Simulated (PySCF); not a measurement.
H$_{3}$N, charge -1, doublet, at the geometry of the source list (a state made from the parent by changing its charge; the spin is typed, not shown lowest) (in this run its highest filled SCF level lies above zero, so its values depend strongly on the basis, on diffuse functions most of all). Base run: DF-PBE/6-311G** run with PySCF.

The PySCF input:
```python
from pyscf import gto, scf, dft

mol = gto.Mole()
mol.atom = '''
    N     0.000900   -0.003900    0.275900
    H    -0.581200   -0.742400   -0.100500
    H    -0.353900    0.876100   -0.078500
    H     0.934200   -0.129900   -0.096900
'''
mol.basis = '6-311g**'
mol.charge = -1
mol.spin = 1
mol.verbose = 4
mol.build()

mf = dft.UKS(mol)
mf.xc = 'pbe'
mf = mf.density_fit(auxbasis='def2-universal-jkfit')
mf.kernel()
```

Each row names what was changed in the base input (with any setting that the change needs).

```
change               basis functions     E (Eh)  HOMO (eV)
-------------------  ---------------  ---------  ---------
base                              36  -56.37869       5.85
basis = 3-21G                     15  -55.93397       9.36
basis = pcseg-0                   15  -56.15641       7.10
basis = cc-pVDZ                   29  -56.33040       6.79
basis = pcseg-1                   29  -56.34488       6.06
basis = 6-31G**                   29  -56.30322       7.86
basis = 6-311++G**                43  -56.48165       2.06
basis = def2-TZVP                 49  -56.41416       4.89
basis = aug-cc-pVDZ               50  -56.47765       1.64
basis = cc-pVTZ                   72  -56.40341       5.19
basis = cc-pVQZ                  145  -56.43219       4.37
basis = def2-QZVP                147  -56.44094       4.16
basis = def2-QZVPP               147  -56.44094       4.16
```

Totals compare only among sets that treat the same electrons; sets with core potentials leave the core out.

Open shells are given as the SCF converged; they aren't shown to be the lowest states, and a large step between rows can be another state.
